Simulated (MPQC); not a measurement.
# One shape, several levels: CH3 (SMILES [CH3])

We compute a comparison of 6 runs (UHF/STO-3G, UHF/def2-SVP, UB3LYP/6-31G*, UPBE0/def2-SVP, USVWN5/def2-SVP, ZAPT2/6-311+G**) of CH3. 

Program for the calculation: MPQC 2.3.1.

3 further runs of the same task are left out: 2 that didn't finish, 1 set aside as unsound or not needed.

## Step 1: The system as given

CH3: 4 atoms, total charge 0, spin state doublet. SMILES: `[CH3]`. Geometry: relaxed at PBE0-D4/def2-TZVP.

Bond lengths: C1–H2 1.080 Å, C1–H3 1.080 Å, C1–H4 1.080 Å. Angles: H2–C1–H3 120.0°, H2–C1–H4 120.0°, H3–C1–H4 120.0°.

## Step 2: Energy and gradient at UHF/STO-3G (run 1)

run.in reads:

```
% CH3
molecule<Molecule>: (
   symmetry = c1
   unit = bohr
   { atoms geometry } = {
      C  [ 0.00000000   0.00000000   0.00000000 ]
      H  [ 0.17234302   1.70434399   1.10964718 ]
      H  [ -1.66900611  -0.31671810  -1.13137903 ]
      H  [ 1.49666309  -1.38762589   0.02154288 ]
   }
)
basis<GaussianBasisSet>: (
   name = "STO-3G"
   molecule = $:molecule
   basisdir = "."
   puream = yes
)
mpqc: (
   checkpoint = no
   savestate = no
   restart = no
   do_energy = yes
   do_gradient = yes
   optimize = no
   mole<UHF>: (
      molecule = $:molecule
      basis = $:basis
      total_charge = 0
      multiplicity = 2
      memory = 1000000000
      print_evals = yes
      print_npa = yes
      maxiter = 120
      value_accuracy = 1e-08
      guess_wavefunction<UHF>: (
         molecule = $:molecule
         total_charge = 0
         multiplicity = 2
         memory = 1000000000
         value_accuracy = 1e-3
         basis<GaussianBasisSet>: (
            name = "STO-3G"
            molecule = $:molecule
         )
      )
   )
)
```

The basis set STO-3G is read from a file made from the Basis Set Exchange's data (not shown).

The run is started by

```sh
$ mpqc run.in > run.out
```

The program printed:

```text
MPQC: Massively Parallel Quantum Chemistry
[...]
      USCF::init: total charge = 0
[...]
      iter     1 energy =  -38.9259652449 delta = 5.08966e-01
[...]
  <S^2>      = 0.765300
  total scf energy =  -39.0767010682
[...]
Value of the MolecularEnergy:  -39.0767010682
  Gradient of the MolecularEnergy:
      1    0.0000022056
      2    0.0000183840
      3    0.0000112410
      4    0.0001433158
      5    0.0014625239
      6    0.0009499843
      7   -0.0014396471
      8   -0.0002744520
      9   -0.0009762877
     10    0.0012941257
     11   -0.0012064559
     12    0.0000150625
[...]
      symmetry = c1
[...]
      nbasis = 8
[...]
    nalpha = 5
    nbeta = 4
[...]
```

Run time: 0.08 s. Hardware: 1 thread of Arm Neoverse V1, shared host.

## Step 3: Energy and gradient at UHF/def2-SVP (run 2)

mol.in reads:

```
% CH3
molecule<Molecule>: (
   symmetry = c1
   unit = angstrom
   { atoms geometry } = {
      C  [ 0.000000     0.000000     0.000000 ]
      H  [ 0.091200     0.901900     0.587200 ]
      H  [ -0.883200    -0.167600    -0.598700 ]
      H  [ 0.792000    -0.734300     0.011400 ]
   }
)
basis<GaussianBasisSet>: (
   name = "def2-SVP"
   molecule = $:molecule
   basisdir = "."
   puream = yes
)
mpqc: (
   checkpoint = no
   savestate = no
   restart = no
   do_energy = yes
   do_gradient = yes
   optimize = no
   mole<UHF>: (
      molecule = $:molecule
      basis = $:basis
      total_charge = 0
      multiplicity = 2
      memory = 1000000000
      print_evals = yes
      print_npa = yes
      maxiter = 120
      value_accuracy = 1e-08
      guess_wavefunction<UHF>: (
         molecule = $:molecule
         total_charge = 0
         multiplicity = 2
         memory = 1000000000
         value_accuracy = 1e-3
         basis<GaussianBasisSet>: (
            name = "STO-3G"
            molecule = $:molecule
         )
      )
   )
)
```

The basis set def2-SVP is read from a file made from the Basis Set Exchange's data (not shown).

The run is started by

```sh
$ mpqc mol.in > mol.out
```

The program printed:

```text
MPQC: Massively Parallel Quantum Chemistry
[...]
      USCF::init: total charge = 0
[...]
      iter     1 energy =  -38.9259652873 delta = 5.08966e-01
[...]
  <S^2>      = 0.761135
  total scf energy =  -39.5329607634
[...]
Value of the MolecularEnergy:  -39.5329607634
  Gradient of the MolecularEnergy:
      1    0.0000010348
      2    0.0000142049
      3    0.0000097002
      4   -0.0000429622
      5   -0.0003895322
      6   -0.0002558719
      7    0.0003759988
      8    0.0000705529
      9    0.0002541659
     10   -0.0003340714
     11    0.0003047744
     12   -0.0000079942
[...]
      symmetry = c1
[...]
      nbasis = 29
[...]
    nalpha = 5
    nbeta = 4
[...]
```

It took 0.24 s on 1 thread of Arm Neoverse V1, shared host.

Runs 3 to 5 aren't shown in full; the table further down has their settings and results.

## Step 4: The energy at ZAPT2/6-311+G(d,p) (run 6)

input.in reads:

```
% emacs should use -*- KeyVal -*- mode
molecule<Molecule>: (
    symmetry = auto
    unit = angstrom
    { atoms geometry } = {
        C  [ 0.000000     0.000000     0.000000 ]
        H  [ 0.091200     0.901900     0.587200 ]
        H  [ -0.883200    -0.167600    -0.598700 ]
        H  [ 0.792000    -0.734300     0.011400 ]
    }
)
basis<GaussianBasisSet>: (
    name = "6-311+G**"
    molecule = $:molecule
    basisdir = "."
    puream = yes
)
mpqc: (
    checkpoint = no
    savestate = no
    restart = no
    do_energy = yes
    do_gradient = no
    optimize = no
    mole<MBPT2>: (
        molecule = $:molecule
        basis = $:basis
        memory = 1000000000
        method = zapt
        nfzc = 0
        algorithm = v2
        reference<HSOSHF>: (
            molecule = $:molecule
            basis = $:basis
            total_charge = 0
            multiplicity = 2
            memory = 1000000000
            print_evals = yes
            maxiter = 100
            guess_wavefunction<HSOSHF>: (
                molecule = $:molecule
                total_charge = 0
                multiplicity = 2
                memory = 1000000000
                value_accuracy = 1e-3
                basis<GaussianBasisSet>: (
                    name = "STO-2G"
                    molecule = $:molecule
                )
            )
        )
    )
)
```

The basis set 6-311+G** is read from a file made from the Basis Set Exchange's data (not shown).

The run is started by

```sh
$ mpqc -o input.out input.in
```

The program printed:

```text
MPQC: Massively Parallel Quantum Chemistry
[...]
      HSOSSCF::init: total charge = 0
[...]
      iter     1 energy =  -37.7769914236 delta = 5.06790e-01
[...]
  LUMO is     6   A =   0.084533
  total scf energy =  -39.5694406718
[...]
Value of the MolecularEnergy:  -39.7266352410
[...]
        symmetry = c1
[...]
        nbasis = 40
[...]
```

Run time: 1.7 s. Hardware: 1 thread of Arm Neoverse V1, shared host.

## Step 5: All runs side by side

```tsv
run	level	integration grid	starting guess	energy (Eh)	⟨S²⟩	largest force (eV/Å)	wall time
1	UHF/STO-3G	–	STO-3G	-39.076701	0.765	0.091	0.08 s
2	UHF/def2-SVP	–	STO-3G	-39.532961	0.761	0.024	0.24 s
3	UB3LYP/6-31G* (spherical functions)	xfine	STO-3G	-39.837502	0.754	0.101	6.3 s
4	UPBE0/def2-SVP	xfine	STO-3G	-39.753033	0.754	0.381	11 s
5	USVWN5/def2-SVP	xfine	MINI (Huzinaga)	-39.393613	0.752	0.733	3.9 s
6	ZAPT2/6-311+G**	–	STO-2G	-39.726635	–	–	1.7 s
```

## Step 6: What came out

| quantity | value |
| --- | --- |
| run 6: total energy | -39.72664 Eh |
| run 6: correlation energy | -157.2 mEh |

What this shows: Totals of different functionals can't be ranked against each other. In run 1 the basis is minimal, so the values are rough. All runs together took 23 s, the longest 11 s.
